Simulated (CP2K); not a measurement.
**SiH2O2 (SMILES O[Si]O): revPBE-D3(BJ)/TZV2P-MOLOPT-PBE-GTH (core potential)**

What is the vertical ionisation energy of SiH2O2 at revPBE-D3(BJ)/TZV2P-MOLOPT-PBE-GTH (core potential)? 

The calculation is run with CP2K 2026.2.

1 further run of the same task is left out (set aside as unsound or not needed).

## Step 1: The system as given

SiH2O2: 5 atoms, total charge 0, spin state singlet. SMILES: `O[Si]O`. The shape is that of a PBE0-D4/def2-TZVP optimisation. This is one conformer, not always the lowest.

Bond lengths: O1–Si2 1.642 Å, Si2–O3 1.663 Å, O1–H4 0.964 Å, O3–H5 0.960 Å. Angles: O1–Si2–O3 99.4°, Si2–O1–H4 117.5°, Si2–O3–H5 116.1°.

## Step 2: The energy at revPBE-D3(BJ)/TZV2P-MOLOPT-PBE-GTH (core potential)

gas.inp

```
&GLOBAL
    PROJECT_NAME gas
    RUN_TYPE ENERGY
    PRINT_LEVEL MEDIUM
&END GLOBAL

&FORCE_EVAL
    METHOD QUICKSTEP
    &DFT
        BASIS_SET_FILE_NAME BASIS_MOLOPT_UZH
        POTENTIAL_FILE_NAME POTENTIAL_UZH
        ! Quickstep
        &QS
            METHOD GPW
            EPS_DEFAULT 1.0E-10
        &END QS
        ! real-space grids
        &MGRID
            CUTOFF 400
            REL_CUTOFF 50
            NGRIDS 4
        &END MGRID
        ! no periodic images
        &POISSON
            PERIODIC NONE
            POISSON_SOLVER MULTIPOLE
        &END POISSON
        ! self-consistent field
        &SCF
            SCF_GUESS ATOMIC
            EPS_SCF 1.0E-06
            MAX_SCF 80
            ADDED_MOS 5
            &DIAGONALIZATION
                ALGORITHM STANDARD
            &END DIAGONALIZATION
            &MIXING
                METHOD BROYDEN_MIXING
                ALPHA 0.2
                NBUFFER 4
            &END MIXING
        &END SCF
        &XC
            &XC_FUNCTIONAL
                &PBE
                    PARAMETRIZATION REVPBE
                &END PBE
            &END XC_FUNCTIONAL
            &VDW_POTENTIAL
                POTENTIAL_TYPE PAIR_POTENTIAL
                &PAIR_POTENTIAL
                    TYPE DFTD3(BJ)
                    PARAMETER_FILE_NAME dftd3.dat
                    REFERENCE_FUNCTIONAL revPBE
                    R_CUTOFF 15
                &END PAIR_POTENTIAL
            &END VDW_POTENTIAL
        &END XC
        ! extra output
        &PRINT
            &MOMENTS
                PERIODIC F
                REFERENCE COM
                MAX_MOMENT 1
            &END MOMENTS
            &MO ON
                ENERGIES T
                OCCUPATION_NUMBERS T
                NDIGITS 6
                &EACH
                    QS_SCF 0
                &END EACH
                ADD_LAST NUMERIC
            &END MO
            &HIRSHFELD OFF
            &END HIRSHFELD
        &END PRINT
    &END DFT
    ! structure
    &SUBSYS
        &CELL
            ABC 10.3 8.4 8.4
            PERIODIC NONE
        &END CELL
        &COORD
            SCALED T
            O    0.33765534   0.49590476   0.48323810
            Si   0.45718932   0.41427381   0.58355952
            O    0.57835437   0.53079762   0.52414286
            H    0.35816990   0.58572619   0.41644048
            H    0.66234466   0.50691667   0.56757143
        &END COORD
        &KIND O
            BASIS_SET TZV2P-MOLOPT-PBE-GTH-q6
            POTENTIAL GTH-PBE-q6
        &END KIND
        &KIND Si
            BASIS_SET TZV2P-MOLOPT-PBE-GTH-q4
            POTENTIAL GTH-PBE-q4
        &END KIND
        &KIND H
            BASIS_SET TZV2P-MOLOPT-PBE-GTH-q1
            POTENTIAL GTH-PBE-q1
        &END KIND
    &END SUBSYS
&END FORCE_EVAL
```

Launch:

```sh
$ OMP_NUM_THREADS=1 cp2k.psmp -i gas.inp > gas.out 2>&1
```

What it wrote:

```text
CP2K| version string:                                       CP2K version 2026.2
[...]
 GLOBAL| Method name                                                        CP2K
[...]
 GLOBAL| Run type                                                         ENERGY
[...]
 DFT| Spin restricted Kohn-Sham (RKS) calculation                            RKS
 DFT| Multiplicity                                                             1
[...]
 DFT| Charge                                                                   0
[...]
 FUNCTIONAL| PBE:
[...]
 QS| Method:                                                                 GPW
[...]
 QS| Density cutoff [a.u.]:                                                200.0
[...]
 QS| Relative density cutoff [a.u.]:                                        25.0
[...]
                             - Atoms:                                          5
[...]
                             - Spherical basis functions:                    115
[...]
 Number of electrons:                                                         18
[...]
     1 NoMix/Diag. 0.20E+00    0.8     0.73883116       -37.0402985658 -3.70E+01
[...]
    29 Broy./Diag. 0.20E+00    0.9     0.00000032       -37.2671049136 -5.28E-06
  *** SCF run converged in    29 steps ***
[...]
  Overlap energy of the core charge distribution:               0.00000006845971
  Self energy of the core charge distribution:                -96.15433875571006
  Core Hamiltonian energy:                                     27.07080505343103
  Hartree energy:                                              40.80973088236670
  Exchange-correlation energy:                                 -8.98675925041580
  Dispersion energy:                                           -0.00654291172595
  Total energy:                                               -37.26710491359436
[...]
                     Mulliken Population Analysis
 #  Atom  Element  Kind  Atomic population                           Net charge
       1     O        1          6.358441                             -0.358441
       2     Si       2          3.522586                              0.477414
       3     O        1          6.370804                             -0.370804
       4     H        3          0.869017                              0.130983
       5     H        3          0.879153                              0.120847
 # Total charge                             18.000000                 -0.000000
[...]
  Dipole moment [Debye]
    X=  0.1675069E+01 Y=  0.7579466E+00 Z= -0.2226074E+00  Total=      1.8519975
 ENERGY| Total FORCE_EVAL ( QS ) energy [hartree]            -37.267104913594359
[...]
```

It took 28 s on 1 thread of Arm Neoverse V2, shared host; peak memory 0.93 GiB.

## Step 3: The doublet cation

calc.inp

```
&FORCE_EVAL
  METHOD QUICKSTEP
  &DFT
    BASIS_SET_FILE_NAME BASIS_MOLOPT_UZH
    POTENTIAL_FILE_NAME POTENTIAL_UZH
    CHARGE 1
    MULTIPLICITY 2
    SPIN_POLARIZED T
    &QS
      METHOD GPW
      EPS_DEFAULT 1.0E-10
    &END QS
    &MGRID
      CUTOFF 400
      REL_CUTOFF 50
      NGRIDS 4
    &END MGRID
    &POISSON
      PERIODIC NONE
      POISSON_SOLVER MULTIPOLE
    &END POISSON
    &SCF
      SCF_GUESS ATOMIC
      EPS_SCF 1.0E-06
      MAX_SCF 40
      &OT ON
        MINIMIZER DIIS
        PRECONDITIONER FULL_ALL
      &END OT
      &OUTER_SCF
        EPS_SCF 1.0E-06
        MAX_SCF 10
      &END OUTER_SCF
    &END SCF
    &XC
      &XC_FUNCTIONAL
        &PBE
          PARAMETRIZATION REVPBE
        &END PBE
      &END XC_FUNCTIONAL
      &VDW_POTENTIAL
        POTENTIAL_TYPE PAIR_POTENTIAL
        &PAIR_POTENTIAL
          TYPE DFTD3(BJ)
          PARAMETER_FILE_NAME dftd3.dat
          REFERENCE_FUNCTIONAL revPBE
          R_CUTOFF 15
        &END PAIR_POTENTIAL
      &END VDW_POTENTIAL
    &END XC
    &PRINT
      &MOMENTS
        PERIODIC F
        REFERENCE COM
        MAX_MOMENT 1
      &END MOMENTS
      &MO_CUBES
        NLUMO 3
        NHOMO -1
        WRITE_CUBE F
      &END MO_CUBES
      &HIRSHFELD OFF
      &END HIRSHFELD
    &END PRINT
  &END DFT
  &SUBSYS
    &CELL
      ABC [angstrom] 10.3 8.4 8.4
      PERIODIC NONE
    &END CELL
    &COORD
      O      3.477850     4.165600     4.059200
      Si     4.709050     3.479900     4.901900
      O      5.957050     4.458700     4.402800
      H      3.689150     4.920100     3.498100
      H      6.822150     4.258100     4.767600
    &END COORD
    &KIND O
      BASIS_SET TZV2P-MOLOPT-PBE-GTH-q6
      POTENTIAL GTH-PBE-q6
    &END KIND
    &KIND Si
      BASIS_SET TZV2P-MOLOPT-PBE-GTH-q4
      POTENTIAL GTH-PBE-q4
    &END KIND
    &KIND H
      BASIS_SET TZV2P-MOLOPT-PBE-GTH-q1
      POTENTIAL GTH-PBE-q1
    &END KIND
  &END SUBSYS
&END FORCE_EVAL
&GLOBAL
  PROJECT_NAME calc
  RUN_TYPE ENERGY
  PRINT_LEVEL MEDIUM
&END GLOBAL
```

Launch:

```sh
$ OMP_NUM_THREADS=1 cp2k.psmp -i calc.inp -o calc.out
```

What it wrote, shortened:

```text
CP2K| version string:                                       CP2K version 2026.2
[...]
 GLOBAL| Method name                                                        CP2K
[...]
 GLOBAL| Run type                                                         ENERGY
[...]
 DFT| Spin unrestricted (spin-polarized) Kohn-Sham calculation               UKS
 DFT| Multiplicity                                                             2
[...]
 DFT| Charge                                                                   1
[...]
 FUNCTIONAL| PBE:
[...]
 QS| Method:                                                                 GPW
[...]
 QS| Density cutoff [a.u.]:                                                200.0
[...]
 QS| Relative density cutoff [a.u.]:                                        25.0
[...]
                             - Atoms:                                          5
[...]
                             - Spherical basis functions:                    115
[...]
 Number of electrons:                                                          9
[...]
     1 OT DIIS     0.15E+00    1.3     0.10218541       -34.5755013263 -3.46E+01
[...]
     3 OT DIIS     0.15E+00    1.4     0.00000069       -36.9225046589 -4.19E-09
  *** SCF run converged in     3 steps ***
[...]
  Overlap energy of the core charge distribution:               0.00000006845969
  Self energy of the core charge distribution:                -96.15433875571006
  Core Hamiltonian energy:                                     26.70101861731720
  Hartree energy:                                              41.24339283928136
  Exchange-correlation energy:                                 -8.70603451651636
  Dispersion energy:                                           -0.00654291173017
  Total energy:                                               -36.92250465889834
[...]
                     Mulliken Population Analysis
 #  Atom  Element  Kind  Atomic population (alpha,beta) Net charge  Spin moment
       1     O        1         3.132730     3.085951    -0.218681     0.046779
       2     Si       2         1.848330     1.104114     1.047556     0.744216
       3     O        1         3.189198     2.995200    -0.184398     0.193998
[...]
  Dipole moment [Debye]
    X=  0.1989283E+01 Y= -0.1316967E+01 Z=  0.1529853E+01  Total=      2.8340957
[...]
 HOMO - LUMO gap [eV] :    2.130872
 ENERGY| Total FORCE_EVAL ( QS ) energy [hartree]            -36.922504658898340
[...]
```

Wall time 64 s (1 thread of Arm Neoverse V2, shared host); peak memory 0.81 GiB.

## Step 4: Summary of results

Level: revPBE-D3(BJ)/TZV2P-MOLOPT-PBE-GTH (core potential).

| quantity | value |
| --- | --- |
| singlet SiH2O2: total energy | -37.26710 Eh |
| singlet SiH2O2: dipole moment | 1.85 D |
| singlet SiH2O2: HOMO energy | -6.01 eV |
| singlet SiH2O2: LUMO energy | -1.90 eV |
| singlet SiH2O2: HOMO–LUMO gap | 4.11 eV |
| singlet SiH2O2: dispersion energy | -17.18 kJ/mol |
| doublet cation: total energy | -36.92250 Eh |
| doublet cation: HOMO energy (highest over α and β) | -14.60 eV |
| doublet cation: LUMO energy (lowest over α and β) | -12.48 eV |
| doublet cation: dispersion energy | -17.18 kJ/mol |
| doublet cation: ⟨S²⟩ | 0.755 |
| vertical ionisation energy (to the doublet cation) | 9.377 eV |

In words: The vertical ionisation energy comes to 9.38 eV (216 kcal/mol). −ε(HOMO) before ionisation, 6.01 eV, is 3.37 eV below this ionisation energy.
